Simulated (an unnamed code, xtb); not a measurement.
# C3H6N2O: which of two isomers lies lower

We compare X, `[H]/N=C\CNC=O`, a singlet, with Y, `[H]/N=C/C(=O)NC`, a singlet. Both are isolated molecules in the gas phase, relaxed with B3LYP-D3(BJ)/def2-SVP; the shapes shown needn't be the lowest conformers.

X (Å):

```xyz
12

C    -0.3844   -0.4524    0.0775
C    -0.7014    0.9089   -0.5147
C     0.8709    2.7870   -0.2169
N     0.3992   -0.7125    1.0375
N    -0.1619    2.0158    0.2409
O     1.4376    2.6319   -1.2747
H     0.8207    0.1618    1.3857
H    -0.9084   -1.2927   -0.4126
H    -0.2681    0.9659   -1.5271
H    -1.7958    1.0068   -0.6299
H    -0.5817    2.2575    1.1316
H     1.1383    3.5961    0.5058
```

Y (Å):

| atom | x (Å) | y (Å) | z (Å) |
| --- | --- | --- | --- |
| C | -1.6058 | 0.2862 | 1.6108 |
| C | 0.5016 | -0.8941 | 1.1385 |
| C | 1.7599 | -0.8326 | 0.2973 |
| N | -0.3486 | 0.1365 | 0.9190 |
| N | 1.9578 | 0.1198 | -0.5178 |
| O | 0.3280 | -1.8130 | 1.9246 |
| H | -1.6439 | 1.2289 | 2.1827 |
| H | -2.4589 | 0.2704 | 0.9113 |
| H | -1.7070 | -0.5552 | 2.3093 |
| H | -0.0434 | 0.8177 | 0.2290 |
| H | 2.4415 | -1.6814 | 0.4826 |
| H | 2.8519 | 0.0199 | -1.0101 |

Quicker runs give these differences E(Y) − E(X): GFN2-xTB −0.165 eV; HF/STO-3G −0.260 eV (at GFN2-xTB geometries); r2SCAN-D4/def2-SVP −0.315 eV (at GFN2-xTB geometries).

Problem. Estimate E(Y) − E(X) at the level CCSD(T)/def2-SVP + ΔMP2/def2-TZVPP.

Solution. Calculated at CCSD(T)/def2-SVP + ΔMP2/def2-TZVPP: E(Y) − E(X) = −0.224 eV, so structure Y lies lower.

The same difference at several levels:

```
                             level               geometry  E(Y) − E(X) (eV)  departure from the last row (eV)  job, with rough time for the two
                          GFN2-xTB               GFN2-xTB              −0.165                            +0.060                      optimisation
                         HF/STO-3G               GFN2-xTB              −0.260                            −0.036              single point, 0.56 s
                r2SCAN-D4/def2-SVP               GFN2-xTB              −0.315                            −0.091                 single point, 4 s
             B3LYP-D3(BJ)/def2-SVP  B3LYP-D3(BJ)/def2-SVP              −0.270                            −0.046                optimisation, 54 s
                       HF/def2-SVP  B3LYP-D3(BJ)/def2-SVP              −0.267                            −0.043           part of the CCSD(T) run
                      MP2/def2-SVP  B3LYP-D3(BJ)/def2-SVP              −0.279                            −0.054           part of the CCSD(T) run
                  CCSD(T)/def2-SVP  B3LYP-D3(BJ)/def2-SVP              −0.267                            −0.042                      single point
CCSD(T)/def2-SVP + ΔMP2/def2-TZVPP  B3LYP-D3(BJ)/def2-SVP              −0.224                                                  single point, 53 s
```

As drawn, both hold the same kinds of bond in the same numbers. Structure X has 0 methyl groups, Y 1.

The levels shown agree on the order. The largest departure from CCSD(T)/def2-SVP + ΔMP2/def2-TZVPP is that of r2SCAN-D4/def2-SVP, 0.091 eV. The last row adds to CCSD(T) the change of the MP2 difference between the two basis sets, here +0.042 eV.

With thermal terms from frequencies at re-optimised GFN2-xTB minima (ideal gas, soft modes damped towards free rotors, one conformer each, 298.15 K, 1 atm): the zero-point term adds +0.005 eV; ΔH is −0.214 and ΔG −0.220 eV.

The correlated steps freeze 6 core orbitals. Programs: unnamed code, xtb 6.7.1; the last row on 2 threads of AMD EPYC 7R43 64-Core Processor (Zen 3) on a shared host.
